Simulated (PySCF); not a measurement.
**Dipole moment and polarisability of methoxyethene**

Species: methoxyethene, C3H6O.
Geometry (GFN2-xTB, normal-mode sample at 300 K, Å), atoms numbered from 1 in this order:
```
atom  x, y, z in Å
C1     1.4819    0.0662    0.0866
C2     0.6467   -0.8311   -0.3350
O3    -0.6954   -0.7645   -0.6416
C4    -1.4113    0.3812   -0.1064
H5     1.1733    1.0525    0.3836
H6     2.5273   -0.1372    0.1903
H7     1.0465   -1.8283   -0.4846
H8    -2.4199    0.4584   -0.6746
H9    -1.4210    0.2710    0.9955
H10   -0.8271    1.2861   -0.3839
```

Level: B3LYP/def2-SVPD (PySCF), static field, nuclei fixed, core orbitals frozen in the response. The polarisability tensor in these axes (au):

```
x   54.24  0.30  3.27
y    0.30 42.56  2.78
z    3.27  2.78 36.02
```

Question: Give the principal values, the mean and the anisotropy Δα = √{½[(α1 − α2)² + (α2 − α3)² + (α1 − α3)²]}.

Answer: Principal values 34.55, 43.42 and 54.86 au; mean 44.27 au = 6.56 Å³ = 7.30 × 10⁻⁴⁰ C²·m²/J; Δα = 17.63 au (40 % of the mean).

Question: What is the dipole moment, and where does it point?

Answer: (-0.20, 0.97, 0.63) D, 1.18 D in size, pointing from the negative to the positive side. Measured along this direction, the outermost atoms are H7 at the negative end and H9 and H10 at the positive end.

Question: Molar refractivity from α?

Answer: Lorentz–Lorenz: R = (4π/3)N_A α = 2.5225 cm³/(mol·Å³) × 6.56 Å³ = 16.5 cm³/mol, in the limit of long wavelengths.

Question: Traceless (Buckingham) quadrupole moment about the centre of nuclear charge: eigenvalues?

Answer: -2.98, -2.18, 5.16 D·Å. The values depend on the origin, since the dipole doesn't vanish. The electronic extent ⟨r²⟩ about the same centre is 298 bohr², a root-mean-square distance of 1.62 Å for the 32 electrons.

Question: What depolarisation ratio follows for Rayleigh scattering of linearly polarised light, taking the static tensor?

Answer: ρ = 3Δα²/(45ᾱ² + 4Δα²) = 933.0/(88209 + 1244.0) = 0.0104.

Question: Find the Langevin capture rate constant for O2+ (31.990 u) meeting this molecule (58.042 u), k = 2.342 × 10⁻⁹ cm³/s × √(α in Å³ / reduced mass in u).

Answer: The reduced mass is 20.62 u, so k = 1.32 × 10⁻⁹ cm³/s. The formula leaves out the permanent dipole, which adds to the capture rate.

Question: Refractivity n − 1 of an ideal gas of it at 273.15 K and 1 atm, from the electronic α?

Answer: N = p/kT = 2.6868 × 10¹⁹ cm⁻³, so n − 1 = 2π × N × 6.56 × 10⁻²⁴ cm³ = 1108 × 10⁻⁶ at long wavelengths, for an ideal gas.

This is a thermally displaced structure (GFN2-xTB, normal-mode sample at 300 K), isolated molecule.

These values come from a run that also computed excited states. On one thread, x86-64 server, on a shared host, this took 6.6 s wall.
